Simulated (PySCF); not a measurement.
# C2H3F3 (1,1,2-trifluoroethane): levels of theory compared

We compute a comparison of 3 runs (MP2/x2c-SVPall, MP2/x2c-TZVPall, MP2/x2c-TZVPPall) of C2H3F3 (1,1,2-trifluoroethane). Input form: a Python script.

The calculation is run with PySCF 2.14.0.

### 1 The structure to begin with

The species is C2H3F3 (8 atoms), meant as a singlet with charge 0. SMILES: `FCC(F)F`. The coordinates come from a PBE0-D4/def2-TZVP relaxation. This is one conformer, not always the lowest.

Bond lengths: F1–C2 1.372 Å, C2–C3 1.509 Å, C3–F4 1.352 Å, C3–F5 1.356 Å, C2–H6 1.093 Å, C2–H7 1.093 Å, C3–H8 1.095 Å. Some angles: F1–C2–C3 109.3°, C2–C3–F4 110.4°, C2–C3–F5 108.3°, F4–C3–F5 107.9°, F1–C2–H6 109.4°, F1–C2–H7 109.2°, C3–C2–H6 109.5°, C3–C2–H7 109.4°, C2–C3–H8 113.0°, F4–C3–H8 108.2°.

### 2 The energy at MP2/x2c-SVPall (sfX2C) (run 1)

Input file job.py:

```python
from pyscf import gto, mp

mol = gto.M(
    atom=[
    ('F', (-1.142800, -0.681000, 1.163100)),
    ('C', (-0.188200, 0.195100, 0.711800)),
    ('C', (0.172900, -0.152400, -0.711300)),
    ('F', (0.824200, -1.335800, -0.756500)),
    ('F', (1.011700, 0.803600, -1.182200)),
    ('H', (0.701700, 0.118900, 1.342500)),
    ('H', (-0.588500, 1.211500, 0.747300)),
    ('H', (-0.698800, -0.217000, -1.370500)),
],
    max_memory=1860,
    verbose=3,
    basis='x2c-svpall',
)

hf = mol.RHF()
hf = hf.x2c()
hf.conv_tol = 1e-10
hf.kernel()
if not hf.converged:
    hf = hf.newton().run(hf.mo_coeff, hf.mo_occ)

pt = mp.MP2(hf, frozen=5).run()
e_final = pt.e_tot
print('E(%s) = %.9f' % ('MP2', e_final))
```

Launch:

```console
$ OMP_NUM_THREADS=1 python job.py
```

What it wrote:

```text
converged SCF energy = -375.776946063872
E(RMP2) = -376.597491393669  E_corr = -0.820545329797532
E(SCS-RMP2) = -376.574970065253  E_corr = -0.798024001381442
E(MP2) = -376.597491394
```

Wall time 2.2 s (1 thread of Arm Neoverse V1, shared host); peak memory 0.21 GiB.

### 3 A single-point energy at MP2/x2c-TZVPall (sfX2C) (run 2)

Input file run.py:

```python
from pyscf import gto, mp

mol = gto.M(
    atom='''
F     -1.142800    -0.681000     1.163100
C     -0.188200     0.195100     0.711800
C      0.172900    -0.152400    -0.711300
F      0.824200    -1.335800    -0.756500
F      1.011700     0.803600    -1.182200
H      0.701700     0.118900     1.342500
H     -0.588500     1.211500     0.747300
H     -0.698800    -0.217000    -1.370500
''',
    verbose=4,
    max_memory=1860,
    spin=0,
    charge=0,
    basis='x2c-tzvpall',
)

hf = mol.RHF()
hf = hf.x2c()
hf.conv_tol = 1e-10
hf.kernel()
if not hf.converged:
    hf = hf.newton().run(hf.mo_coeff, hf.mo_occ)

pt = mp.MP2(hf, frozen=5).run()
e_tot = pt.e_tot
print('E(%s) = %.9f' % ('MP2', e_tot))
```

Launch:

```console
$ OMP_NUM_THREADS=1 python run.py
```

What it wrote:

```text
PySCF version 2.14.0

[... 68 lines left out ...]
converged SCF energy = -376.245362162171
[... 1 line left out ...]
******** <class 'pyscf.mp.mp2.RMP2'> ********
nocc = 16, nmo = 168
frozen orbitals 5
E(RMP2) = -377.31399277923  E_corr = -1.06863061705953
E(SCS-RMP2) = -377.291620978939  E_corr = -1.04625881676869
E_corr(same-spin) = -0.272420681195471
E_corr(oppo-spin) = -0.796209935864054
E(MP2) = -377.313992779
```

Run time: 19 s. Hardware: 1 thread of Arm Neoverse V1, shared host; peak memory 1.3 GiB.

### 4 A single-point energy at MP2/x2c-TZVPPall (sfX2C) (run 3)

Input file job.py:

```python
from pyscf import gto, scf, mp

molecule = gto.Mole()
molecule.atom = '''
F     -1.142800    -0.681000     1.163100
C     -0.188200     0.195100     0.711800
C      0.172900    -0.152400    -0.711300
F      0.824200    -1.335800    -0.756500
F      1.011700     0.803600    -1.182200
H      0.701700     0.118900     1.342500
H     -0.588500     1.211500     0.747300
H     -0.698800    -0.217000    -1.370500
'''
molecule.basis = 'x2c-tzvppall'
molecule.max_memory = 1860
molecule.verbose = 3
molecule.build()

calc0 = scf.RHF(molecule)
calc0 = calc0.x2c()
calc0.conv_tol = 1e-10
calc0.kernel()
if not calc0.converged:
    calc0 = calc0.newton().run(calc0.mo_coeff, calc0.mo_occ)

pt = mp.MP2(calc0, frozen=5).run()
e_final = pt.e_tot
print(f'total energy: {e_final:.8f} hartree')
```

Launch:

```console
$ OMP_NUM_THREADS=1 python job.py
```

What it wrote:

```text
converged SCF energy = -376.246519173635
E(RMP2) = -377.323801741829  E_corr = -1.07728256819384
E(SCS-RMP2) = -377.302460059234  E_corr = -1.05594088559963
total energy: -377.32380174 hartree
```

It took 65 s on 1 thread of Arm Neoverse V1, shared host; peak memory 2.8 GiB.

### 5 All runs side by side

| run | level | energy (Eh) | dipole moment (D) of the reference | HOMO energy (eV) | LUMO energy (eV) | wall time |
| --- | --- | --- | --- | --- | --- | --- |
| 1 | MP2/x2c-SVPall (sfX2C) | -376.597491 | 1.78 | -14.22 | 5.11 | 2.2 s |
| 2 | MP2/x2c-TZVPall (sfX2C) | -377.313993 | 1.71 | -14.17 | 4.20 | 19 s |
| 3 | MP2/x2c-TZVPPall (sfX2C) | -377.323802 | 1.71 | -14.17 | 4.20 | 65 s |

### 6 Summary of results

| quantity | value |
| --- | --- |
| run 3: total energy | -377.32380 Eh |
| run 3: dipole moment (Hartree–Fock density) | 1.71 D |
| run 3: HOMO energy (Hartree–Fock orbitals) | -14.17 eV |
| run 3: LUMO energy (Hartree–Fock orbitals) | 4.20 eV |
| run 3: HOMO–LUMO gap (Hartree–Fock orbitals) | 18.36 eV |
| run 3: correlation energy (5 core orbitals frozen) | -1077.3 mEh |

**Reading.** Over the runs the total energy spans 19.764 eV. All runs together took 86 s, the longest 65 s.
